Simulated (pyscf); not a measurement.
Elementary routes open to `[SiH][SH]` [singlet] + `[H][H]` in the gas phase (singlet surface):
A. `[SiH3][SH]` (H–H broken; H–Si, H–Si formed)
B. `[SiH2]=[S]` + `[H][H]` (H–S, H–H broken; H–Si, H–H formed)

Structures and frequencies: ωB97X-D3(BJ)/def2-SVP in PySCF.

**Question.** Rank the routes by free-energy barrier at 900 K, lowest first, for ωB97M-D3(BJ)/def2-TZVP energies (ideal gas, 1 atm, RRHO with modes under 100 cm⁻¹ raised to 100, one conformer, R ln 2 for chiral ones without a mode under 150 cm⁻¹).

**Answer.** A (45.2 kcal/mol), B (69.5 kcal/mol)

Route A is the fastest of these, ahead of the next by 24.3 kcal/mol. The most stable products are those of A (ΔG = -13.5 kcal/mol), so kinetics and thermodynamics agree. At 298 K A is still the fastest. Only these routes are compared; each barrier is that of the saddle found, and lower ones may exist.
